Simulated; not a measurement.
Input file:

```yaml
crystal:
  periodic: [false, false, false]
  atoms:
    - {symbol: Ge, position_ang: [0.000000, 0.000000, 0.000000]}
    - {symbol: C, position_ang: [0.000000, 0.000000, 1.912799]}
basis:
  gaussian: {orbitals: "6-31G*"}
total_charge: 1
magnetization: {spin_polarized: false, initial_magnetization: 2}
correlation: {method: bccd_t, electrons: outside_noble_gas}
```

```sh
$ dft run in.yaml --threads 1 --pin off --events-out ev --progress --plain --max-ram 2176MiB
```

Question: One thing in this input was set wrong on purpose, beside settings that are merely unusual. What is the gravest fault, and what does the program do?

Answer: Multiplicity of wrong parity. How the run ends: refused.
```
Error: a molecule whose nuclei and cores have a total charge of 38 cannot have a net charge of 1 together with 2 unpaired electrons
```

The BCCD(T)/6-31G* run behind this (2 atoms in its input) lasted 0.03 s of wall time on one thread of Intel Xeon Platinum 8488C. The host was shared with other jobs. The program was a development build.
